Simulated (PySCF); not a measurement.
**How long do these jobs take?**

Single jobs in PySCF with density fitting, those on clusters of several parts including the runs of the parts alone, on shared hosts, each launched as `OMP_NUM_THREADS=1 python cluster_run.py task.json out`; times are rough.

| system (of a reaction: its main species) | parts or species | job | basis functions | threads × CPU | wall time | peak memory (GiB) |
| --- | --- | --- | --- | --- | --- | --- |
| C6H6 and chloromethane | 2 | interaction energy with counterpoise and decomposition, PBE0-D3(BJ)/def2-SVPD | 239 | 1 × Arm Neoverse N1 | 110 s | 0.67 |
| Si2H7NO | 4 | reaction energy, wB97M-D3(BJ)/def2-TZVPD | 226 | 1 × Arm Neoverse N1 | 59 s | 0.81 |
| SiGeH6NCl | 4 | reaction energy, wB97M-D3(BJ)/def2-TZVPD | 234 | 1 × Arm Neoverse N1 | 71 s | 0.8 |
| 3 × ammonia | 3 | spin-spin couplings, B3LYP/pcJ-1 | 171 | 1 × Arm Neoverse N1 | 22 s | 0.78 |
| beryllium hydride and LiCl | 2 | excited states, CAM-B3LYP/def2-TZVPD, 6 singlets, 2 triplets, polarisability | 103 | 1 × Arm Neoverse N1 | 7.7 s | 0.51 |

| system (of a reaction: its main species) | parts or species | job | basis functions | threads × CPU |
| --- | --- | --- | --- | --- |
| C2H11AlO4Si3 | 1 | core levels, SCAN, 5 core holes | 253 | 1 × Arm Neoverse N1 |
| CH3BrZn | 4 | reaction energy, RI-MP2/def2-TZVPD | 172 | 1 × Arm Neoverse N1 |
| GaH4NO2 | 4 | reaction energy, wB97M-D3(BJ)/def2-TZVPD | 207 | 1 × Arm Neoverse N1 |

Problem. Estimate wall time and peak memory of the jobs in the second table.

Solution. C2H11AlO4Si3, core levels: 3.1 min, 1.2 GiB; CH3BrZn, reaction energy: 11 s, 0.48 GiB; GaH4NO2, reaction energy: 47 s, 0.74 GiB.
